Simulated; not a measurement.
**How the interlayer binding energy of 1T (CdI2-type) ZrSe2 moves with the method**

No measured value is used here.

| level (code) | value (meV/Å²) | cell (Å³/atom) |
|---|---|---|
| LDA | 15.6 | 23.42 |
| PBE | 1.0 | 28.62 |
| PBEsol | 5.9 | 24.60 |
| PBE-D3(BJ) | 28.7 | 24.29 |
| PBE-D4 | 20.6 | 24.88 |
| rVV10 | 24.4 | 26.02 |
| HSE06-D3(BJ) | 41.6 | 23.74 |
| PBE0-D3(BJ) | 32.7 | 24.29 |
| PBE0-D4 | 20.7 | 24.90 |

LDA: LDA has no dispersion term either, though it tends to give short spacings of layers, chains or molecules. PBE, PBEsol: the cell comes from a level without a dispersion term, which matters for the spacing of layers, chains or molecules. Values are at the level's own equilibrium cell; PBE0-D3(BJ) at the PBE-D3(BJ) cell. The program's density-functional and Hartree–Fock values are scalar-relativistic unless marked +SOC, with PAW data made under PBE.

The program is a code for electronic structure.
